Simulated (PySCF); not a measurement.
Which basis set comes closest?

Molecule: SMILES C=COC=O, C3H4O2.

Geometry:
| atom | x (Å) | y (Å) | z (Å) |
| --- | --- | --- | --- |
| C1 | -1.688 | 0.481 | 0.200 |
| C2 | -0.531 | -0.172 | 0.170 |
| O3 | 0.647 | 0.499 | 0.385 |
| C4 | 1.797 | -0.195 | 0.333 |
| O5 | 1.898 | -1.366 | 0.121 |
| H6 | -1.726 | 1.556 | 0.391 |
| H7 | -2.618 | -0.061 | 0.031 |
| H8 | -0.417 | -1.242 | -0.016 |
| H9 | 2.639 | 0.501 | 0.521 |

Geometry PBE0-D3(BJ)/def2-SVP throughout; GIAO in PySCF 2.14.0 with density-fitted response routines, gas phase, one conformer, non-relativistic; equivalent atoms averaged; functional PBE0.

Reference values (measured; solution, not stated per compound (mostly CDCl3 or CCl4); Pretsch, Buehlmann, Badertscher, Structure Determination of Organic Compounds, 4th ed. (2009)): δ(H8) = 7.33 ppm, δ(H7) = 4.66 ppm, δ(H6) = 4.96 ppm. Computed shifts are taken against TMS, calculated as an isolated molecule at each level.

How do the basis sets STO-3G, 6-31G, pcSseg-0, 6-31G*, def2-SVP, cc-pVDZ, pcSseg-1, aug-cc-pVDZ, 6-311+G(2d,p), def2-TZVP, cc-pVTZ, IGLO-III, pcSseg-2 perform against the reference? Times are CPU seconds on shared hosts with different chips, so compare them loosely.

Answers


```
    basis set  functions    H8    H7    H6  mean abs. error H  core-s
       STO-3G         29  6.72  4.78  4.98               0.25     1.8
        6-31G         53  8.24  5.11  5.44               0.61     3.6
     pcSseg-0         53  8.08  5.17  5.55               0.62     2.8
       6-31G*         78  7.70  4.59  4.86               0.18       5
     def2-SVP         90  7.53  4.63  4.97               0.08     5.9
      cc-pVDZ         90  7.68  4.67  4.97               0.12     4.7
     pcSseg-1        105  7.82  4.88  5.24               0.33       6
  aug-cc-pVDZ        151  8.16  4.87  5.20               0.43     9.3
6-311+G(2d,p)        159  8.02  4.70  5.13               0.30      14
    def2-TZVP        179  8.03  4.75  5.10               0.31      22
      cc-pVTZ        206  8.03  4.78  5.08               0.31      14
     IGLO-III        215  8.08  4.77  5.13               0.34      14
     pcSseg-2        236  8.06  4.82  5.18               0.37      17
```

For ¹H the closest is def2-SVP (0.08 ppm) and the furthest pcSseg-0 (0.62 ppm). Where a smaller basis beats a larger one, errors probably cancel; the largest sets show where the functional converges. One molecule is a small sample, and vibrational and solvent effects are absent from the calculation.

A small basis that lands close on one nucleus may do so by chance; judge by the trend and by all nuclei.

Hardware for the timed runs behind this: one thread of Arm Neoverse V1 (where recorded). Some machines were shared with other jobs.
